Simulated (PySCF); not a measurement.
Predicted microwave data (PySCF, PBE0-D3(BJ)/def2-SVP geometry optimisation, gas phase) for one isomer of C5H7F:

| Quantity | Value |
| --- | --- |
| Rotational constants | A = 9341, B = 1933, C = 1754 MHz |
| Dipole components | \|μa\| = 2.23 D, \|μb\| = 0.66 D, \|μc\| = 0.74 D |
| Inertial defect | -27.47 u·Å² |
| κ | -0.95 |

Problem. Which candidate fits, each taken in the one conformer that was computed?
A. `F[C@@H]1C[C@@H]2C[C@@H]21`
B. `[CH3:1][CH2:2][C:3]1=[CH:4][C@@H:5]1[F:6]` with C1–C2–C3–C4 -2°
C. `F[C@@]12CC[C@@H]1C2`

Solution. B. It is CCC1=C[C@@H]1F, a near-prolate asymmetric top, point group C1. The candidates at the same level (rigid rotor, commonest isotopes):

```json
{"SMILES": "CCC1=C[C@@H]1F", "A (MHz)": "9341", "B (MHz)": "1933", "C (MHz)": "1754", "μa (D)": "2.23", "μb (D)": "0.66", "μc (D)": "0.74", "Δ (u·Å²)": "-27.47", "point group": "C1", "rotor": "near-prolate asymmetric top"}
{"SMILES": "F[C@@]12CC[C@@H]1C2", "A (MHz)": "6136", "B (MHz)": "3767", "C (MHz)": "2951", "μa (D)": "1.40", "μb (D)": "0.24", "μc (D)": "0.11", "Δ (u·Å²)": "-45.22", "point group": "C1", "rotor": "asymmetric top"}
{"SMILES": "F[C@@H]1C[C@@H]2C[C@@H]21", "A (MHz)": "6592", "B (MHz)": "3544", "C (MHz)": "2950", "μa (D)": "1.50", "μb (D)": "0.72", "μc (D)": "0.89", "Δ (u·Å²)": "-47.93", "point group": "C1", "rotor": "asymmetric top"}
```

`F[C@@H]1C[C@@H]2C[C@@H]21` has B 83 % too high; `F[C@@]12CC[C@@H]1C2` has B 95 % too high. No structure here is proved a minimum.

Timing: 3 timed runs behind this (PBE0-D3(BJ)/def2-SVP geometry optimisation; inputs of 13 atoms) took 30 to 49 s of wall time each, on one thread of Arm Neoverse V2. The hosts were shared, so the times are rough.
